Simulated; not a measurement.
A run for the program: R-MP2/cc-pVQZ on CH5N (SMILES CN), a point of a torsion scan.

Input:
```yaml
crystal:
  periodic: [false, false, false]
  atoms:
    - {symbol: C, position_ang: [-0.57342939, 0.06461637, -0.01975886]}
    - {symbol: N, position_ang: [0.88302822, 0.01036705, -0.13348201]}
    - {symbol: H, position_ang: [-1.08752590, -0.61912395, -0.70173865]}
    - {symbol: H, position_ang: [-0.89791263, 1.07796538, -0.27173359]}
    - {symbol: H, position_ang: [-0.89344044, -0.14670218, 0.99841990]}
    - {symbol: H, position_ang: [1.15558233, -0.46183557, -0.98800092]}
    - {symbol: H, position_ang: [1.27799422, -0.52905345, 0.62897311]}
basis:
  gaussian:
    orbitals: cc-pVQZ
magnetization: {spin_polarized: false}
correlation: {method: mp2, electrons: outside_noble_gas}
scf: {lower_state_search: off}
```

Q: What total energy does the run end on?

A: -95.6891 hartree.

Q: How many basis functions does it have, and what does it roughly cost on one machine?

A: 260 functions; around 17 core-seconds (rough).
